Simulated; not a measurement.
Input (RI-MP2/aug-cc-pV(Q+d)Z):
A basis named .json is the Basis Set Exchange file of that set.

Input:
```yaml
crystal:
  periodic: [false, false, false]
  atoms:
    - {symbol: Al, position_ang: [-0.00000000, 0.00000000, -0.00000000]}
    - {symbol: Cl, position_ang: [-0.00589674, 2.07624780, 0.02827792]}
    - {symbol: Cl, position_ang: [1.80113704, -1.03281539, -0.02893206]}
    - {symbol: Cl, position_ang: [-1.79524030, -1.04343241, 0.00065414]}
basis:
  gaussian:
    orbitals: aug-cc-pV_Q+d_Z.json
    fitting: {mean_field: def2-universal-jkfit, correlation: aug-cc-pVQZ-RIFIT.json}
total_charge: -1
magnetization: {spin_polarized: true, initial_magnetization: 1}
correlation: {method: mp2, electrons: outside_noble_gas}
```

Output:

```
Functional definition: HF
integrals: 0.69 GiB planned
512 factors; integrals over basis functions are off by at most 1.5e0 eV
mean field: 1.57 GiB planned
mean field evaluation 1: about -44100.0731 eV, gradient 1.5e1 eV
mean field evaluation 2: about -44101.4511 eV, gradient 8.1e0 eV
mean field evaluation 4: about -44101.7318 eV, gradient 3.8e-1 eV
mean field evaluation 8: about -44101.7345 eV, gradient 1.7e-2 eV
mean field evaluation 16: about -44101.7345 eV, gradient 4.2e-5 eV
mean field evaluation 32: about -44100.0731 eV, gradient 1.5e1 eV
mean field evaluation 64: about -44101.8437 eV, gradient 1.5e-3 eV
mean field evaluation 96: about -44102.0276 eV, gradient 2.4e-1 eV
mean field evaluation 128: about -44101.9734 eV, gradient 2.1e0 eV
mean field evaluation 160: about -44101.7344 eV, gradient 1.4e-4 eV
mean field evaluation 192: about -44102.0388 eV, gradient 2.2e-6 eV
mean field -44102.03880110 eV, -1620.7200325050 hartree, gradient 2.2e-6 eV, S^2 0.751790; 21 other end points of the search recorded, 0 dependent functions left out
20 core orbitals not correlated
776 factors; their error is unknown
reference -44102.03880110 eV, -1620.7200325050 hartree; 13, 12 occupied and 323, 324 virtual orbitals, 776 factors
second order -19.48655740 eV of doubles, -0.00000000 eV of singles
Total energy: -44121.52535851 eV, -1621.4361502812 hartree
```

This state (charge -1, doublet) is run at the relaxed geometry of the species with charge 0 and multiplicity 1.
